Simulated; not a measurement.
1T (CdI2-type) TiS₂ was calculated with LDA (PAW).

Rigid layers of the crystal as relaxed at this level are moved apart or together:

| run | k mesh | layer repeat (Å) | energy against free layers (meV/Å²) | gap on the mesh (eV) |
|---|---|---|---|---|
| 1 | 12×12×6 | 5.4 | -19.69 | 0.000 |
| 2 | 12×12×6 | 5.55 | -19.38 | 0.000 |
| 3 | 12×12×6 | 5.7 | -17.88 | 0.000 |
| 4 | 12×12×6 | 5.9 | -15.25 | 0.000 |
| 5 | 12×12×6 | 6.2 | -11.01 | 0.000 |
| 6 | 12×12×6 | 6.7 | -5.50 | 0.000 |
| 7 | 12×12×6 | 7.7 | -1.01 | 0.000 |
| 8 | 12×12×4 | 9.7 | 0.00 | 0.000 |

The zero of energy is the run at 9.7 Å, taken as free layers. The lowest energy of these points lies at a layer repeat of 5.40 Å, the shortest one run. The stress across the layers changes from compression there to tension at 5.55 Å, so the minimum lies between the two.

Note: LDA has no dispersion term either, though it tends to give short spacings of layers, chains or molecules.
